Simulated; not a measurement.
## Nudged elastic band run: CH₅B

input.yaml

```yaml
crystal:
  periodic: [false, false, false]
  atoms:
    - { symbol: B, position_ang: [0.255297, 0.0078, 0.354033] }
    - { symbol: H, position_ang: [-0.032572, -0.140192, 1.521042] }
    - { symbol: C, position_ang: [1.750126, 0.064739, -0.080324] }
    - { symbol: H, position_ang: [2.079177, -0.998171, -0.064668] }
    - { symbol: H, position_ang: [1.943387, 0.445201, -1.094225] }
    - { symbol: H, position_ang: [2.402859, 0.572758, 0.649063] }
    - { symbol: H, position_ang: [-0.647274, 0.047764, -0.450022] }
basis:
  gaussian: { orbitals: def2-SVP }
hamiltonian:
  xc: b3lyp
  dispersion: d4
neb:
  order_check: false
  images: 7
  f_tol: 0.05
  max_iterations: 60
  final_atoms:
    - { symbol: B, position_ang: [-1.13413412, 0.04484264, 0.45808299] }
    - { symbol: H, position_ang: [1.09472282, 0.23960755, 0.87920364] }
    - { symbol: C, position_ang: [1.95678301, 0.06234306, 0.20793336] }
    - { symbol: H, position_ang: [1.99303942, -0.99740094, -0.08071259] }
    - { symbol: H, position_ang: [1.86653974, 0.68876202, -0.69107679] }
    - { symbol: H, position_ang: [2.87249191, 0.32982549, 0.75481353] }
    - { symbol: H, position_ang: [-0.89844279, -0.36808082, -0.69334516] }
  initial_path:
    images:
      - { positions_ang: [[0.255297, 0.0078, 0.354033], [-0.032572, -0.140192, 1.521042], [1.750126, 0.064739, -0.080324], [2.079177, -0.998171, -0.064668], [1.943387, 0.445201, -1.094225], [2.402859, 0.572758, 0.649063], [-0.647274, 0.047764, -0.450022]] }
      - { positions_ang: [[0.19139503, 0.00686878, 0.26627323], [0.14117543, -0.10304183, 1.44700319], [1.76011587, 0.04792277, -0.0130795], [2.08803834, -1.01140757, -0.04257212], [1.87081632, 0.45897994, -1.01850428], [2.44301954, 0.56349663, 0.68059734], [-0.74356053, 0.03708028, -0.48481886]] }
      - { positions_ang: [[0.12749307, 0.00593756, 0.17851347], [0.31492286, -0.06589166, 1.37296438], [1.77010573, 0.03110654, 0.054165], [2.09689968, -1.02464414, -0.02047625], [1.79824564, 0.47275889, -0.94278356], [2.48318009, 0.55423526, 0.71213167], [-0.83984706, 0.02639655, -0.51961571]] }
      - { positions_ang: [[0.0635911, 0.00500633, 0.0907537], [0.48867028, -0.02874149, 1.29892558], [1.7800956, 0.01429031, 0.1214095], [2.10576102, -1.03788071, 0.00161963], [1.72567496, 0.48653783, -0.86706284], [2.52334063, 0.5449739, 0.74366601], [-0.9361336, 0.01571283, -0.55441257]] }
      - { positions_ang: [[-0.00031086, 0.00407511, 0.00299393], [0.66241771, 0.00840868, 1.22488677], [1.79008547, -0.00252592, 0.188654], [2.11462236, -1.05111728, 0.0237155], [1.65310428, 0.50031678, -0.79134212], [2.56350118, 0.53571253, 0.77520034], [-1.03242013, 0.0050291, -0.58920942]] }
      - { positions_ang: [[-0.28376668, 0.01426699, 0.1167662], [0.77049399, 0.0662084, 1.13846599], [1.83175985, 0.01369132, 0.19347384], [2.08422662, -1.03768819, -0.00239152], [1.70646314, 0.54742809, -0.76627578], [2.64074886, 0.48424077, 0.77010364], [-0.99892579, -0.08824838, -0.61524335]] }
      - { positions_ang: [[-0.56722249, 0.02445888, 0.23053846], [0.87857027, 0.12400811, 1.0520452], [1.87343424, 0.02990857, 0.19829368], [2.05383089, -1.02425911, -0.02849854], [1.75982201, 0.5945394, -0.74120945], [2.71799654, 0.43276901, 0.76500694], [-0.96543146, -0.18152586, -0.64127729]] }
      - { positions_ang: [[-0.8506783, 0.03465076, 0.34431073], [0.98664654, 0.18180783, 0.96562442], [1.91510863, 0.04612581, 0.20311352], [2.02343516, -1.01083002, -0.05460556], [1.81318087, 0.64165071, -0.71614312], [2.79524423, 0.38129725, 0.75991024], [-0.93193712, -0.27480334, -0.66731122]] }
      - { positions_ang: [[-1.13413412, 0.04484264, 0.45808299], [1.09472282, 0.23960755, 0.87920364], [1.95678301, 0.06234306, 0.20793336], [1.99303942, -0.99740094, -0.08071259], [1.86653974, 0.68876202, -0.69107679], [2.87249191, 0.32982549, 0.75481353], [-0.89844279, -0.36808082, -0.69334516]] }
```

Run as:

```bash
$ dft run input.yaml --threads 1 --pin off --max-ram 2048MiB --backend cpu --events-out ev --progress --plain --runs-dir out
```

Output, in part (warnings, iteration lines, the closing report on the highest movable image, with atoms numbered from 0):

```
NEB end point (image 0): max|allowed force component| = 2.412e-2 eV/Å (the criterion of neb.relax_end_points is 1.000e-2)
NEB end point (image 8): max|allowed force component| = 1.632e-2 eV/Å (the criterion of neb.relax_end_points is 1.000e-2)
NEB iter   1: max|band force component| = 1.012e1 eV/Å  barrier→ = 6.2077 eV  barrier← = 2.3864 eV  Δτ_max = 0.2000 Å  (202 SCF iters)
NEB iter   2: max|band force component| = 3.760e0 eV/Å  barrier→ = 4.5263 eV  barrier← = 0.7050 eV  Δτ_max = 0.2000 Å  (181 SCF iters)
NEB iter   3: max|band force component| = 3.060e0 eV/Å  barrier→ = 4.3901 eV  barrier← = 0.5688 eV  Δτ_max = 0.2000 Å  (174 SCF iters)
NEB iter   4: max|band force component| = 1.449e0 eV/Å  barrier→ = 4.2564 eV  barrier← = 0.4351 eV  Δτ_max = 0.2000 Å  (175 SCF iters)
NEB iter   5: max|band force component| = 8.129e-1 eV/Å  barrier→ = 4.2169 eV  barrier← = 0.3957 eV  Δτ_max = 0.0853 Å  (171 SCF iters)
NEB iter   6: max|band force component| = 5.630e-1 eV/Å  barrier→ = 4.1976 eV  barrier← = 0.3763 eV  CI = image 5  Δτ_max = 0.1161 Å  (173 SCF iters)
NEB iter   7: max|band force component| = 5.677e-1 eV/Å  barrier→ = 4.2160 eV  barrier← = 0.3947 eV  CI = image 5  Δτ_max = 0.0454 Å  (170 SCF iters)
NEB iter   8: max|band force component| = 1.108e-1 eV/Å  barrier→ = 4.2084 eV  barrier← = 0.3871 eV  CI = image 5  Δτ_max = 0.0399 Å  (167 SCF iters)
NEB iter   9: max|band force component| = 9.213e-2 eV/Å  barrier→ = 4.2049 eV  barrier← = 0.3836 eV  CI = image 5  Δτ_max = 0.0534 Å  (162 SCF iters)
NEB iter  10: max|band force component| = 3.581e-1 eV/Å  barrier→ = 4.2023 eV  barrier← = 0.3811 eV  CI = image 5  Δτ_max = 0.0268 Å  (166 SCF iters)
NEB iter  11: max|band force component| = 1.544e-1 eV/Å  barrier→ = 4.2018 eV  barrier← = 0.3805 eV  CI = image 5  Δτ_max = 0.0533 Å  (164 SCF iters)
NEB iter  12: max|band force component| = 9.097e-2 eV/Å  barrier→ = 4.2016 eV  barrier← = 0.3803 eV  CI = image 5  Δτ_max = 0.0534 Å  (151 SCF iters)
NEB iter  13: max|band force component| = 1.727e-1 eV/Å  barrier→ = 4.2015 eV  barrier← = 0.3802 eV  CI = image 5  Δτ_max = 0.0269 Å  (151 SCF iters)
NEB iter  14: max|band force component| = 5.365e-2 eV/Å  barrier→ = 4.2015 eV  barrier← = 0.3802 eV  CI = image 5  Δτ_max = 0.0186 Å  (142 SCF iters)
NEB iter  15: max|band force component| = 9.139e-2 eV/Å  barrier→ = 4.2015 eV  barrier← = 0.3802 eV  CI = image 5  Δτ_max = 0.0089 Å  (135 SCF iters)
NEB iter  16: max|band force component| = 7.017e-2 eV/Å  barrier→ = 4.2015 eV  barrier← = 0.3802 eV  CI = image 5  Δτ_max = 0.0049 Å  (119 SCF iters)
NEB iter  17: max|band force component| = 4.862e-2 eV/Å  barrier→ = 4.2015 eV  barrier← = 0.3802 eV  CI = image 5  Δτ_max = 0.0000 Å  (274 SCF iters)
Total energy: -1789.05047418 eV, -65.7463922642 hartree
Atom 0 at    -0.358699     0.051033     0.472430 Å, force     0.000031    -0.000028     0.000025 eV/Å
Atom 1 at     0.785697     0.302953     1.031424 Å, force    -0.000135     0.000018     0.000023 eV/Å
Atom 2 at     1.726850     0.025489     0.104655 Å, force     0.000183    -0.000127     0.000008 eV/Å
Atom 3 at     1.831756    -1.031124    -0.172600 Å, force    -0.000063     0.000031    -0.000025 eV/Å
Atom 4 at     1.746910     0.684760    -0.772423 Å, force     0.000013     0.000012    -0.000011 eV/Å
Atom 5 at     2.498890     0.317905     0.831984 Å, force    -0.000025     0.000065    -0.000030 eV/Å
Atom 6 at    -0.480403    -0.351116    -0.660572 Å, force    -0.000005     0.000027     0.000010 eV/Å
Dipole moment:     0.483977    -0.067428    -0.261234 e Å
```

It converged. Neighbouring images differ by up to 2.2 eV, so the band resolves the path poorly. A vibrational analysis at the climbing image gives one clearly imaginary mode, 981i cm⁻¹: a first-order saddle point. The orbitals stay closed-shell, which can raise the energy where a bond breaks towards radicals; this wasn't checked here.

Final band (atoms are numbered from 1 in the order of the input):

```csv
image,path coordinate (Å),energy (eV),B1–H2 (Å),B1–C3 (Å),H2–C3 (Å)
0,0.00,0.00,1.21,1.56,2.41
1,0.42,0.00,1.21,1.56,2.42
2,0.84,0.07,1.20,1.55,2.32
3,1.25,0.99,1.17,1.57,1.97
4,1.67,3.19,1.16,1.80,1.64
5,2.09,4.20,1.30,2.12,1.35
6,2.47,3.96,1.60,2.44,1.16
7,2.85,3.84,1.95,2.79,1.12
8,3.23,3.82,2.28,3.10,1.11
```

Time of the run: 100 s on 1 thread of Arm Neoverse V2, with other jobs on the host, peak memory 0.097 GiB.
